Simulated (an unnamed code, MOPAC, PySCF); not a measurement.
Complex: H2O (SMILES O) (first 3 atoms) with ClF (SMILES FCl); geometry from B3LYP-D3(BJ)/def2-TZVP, rigid monomers moved along the line of their centres of mass till O1···Cl5 is 4.41 Å.
(charge 0, multiplicity 1):
```xyz
5

O     -0.329     0.464     0.027
H     -0.715    -0.333    -0.355
H      0.547     0.550    -0.368
F      0.704    -0.925     5.853
Cl     0.401    -0.515     4.263
```

Counterpoise-corrected where a basis set is named; no monomer relaxation. Rows marked so take none.

Cores are frozen in the correlated methods. CBS: X⁻³ extrapolation of the correlation energy, Hartree–Fock from the larger set. Rows in 3-21G carry no dispersion term and start afresh at each structure. The state that PM6, PM7 reach isn't checked; PM7 holds dispersion and hydrogen-bond terms.

Run with the unnamed code (Gaussian orbitals); MOPAC for PM6, PM7 (differences of heats of formation); PySCF for 3-21G rows, the dispersion terms. Each number belongs to the level named beside it.

| level | interaction energy (kcal/mol) |
|---|---|
| PM6 | -0.22 |
| PM7 | -0.50 |
| HF/3-21G (no counterpoise) | -0.76 |
| PBE-D4/def2-TZVPPD | (withheld) |
| r2SCAN-D3(BJ)/def2-TZVPPD | -0.85 |
| B3LYP-D4/def2-TZVPPD | -0.83 |
| MP2/aug-cc-pV(D+d)Z | -0.84 |
| MP2/aug-cc-pV(Q+d)Z | -0.85 |
| MP2/CBS(aug-cc-pV(T+d)Z, aug-cc-pV(Q+d)Z) + ΔCCSD(T)/aug-cc-pV(T+d)Z | -0.84 |

Problem. Fill in the missing entries.

Solution. 
- PBE-D4/def2-TZVPPD, interaction energy (kcal/mol): -0.91

The unnamed code is an electronic-structure program.
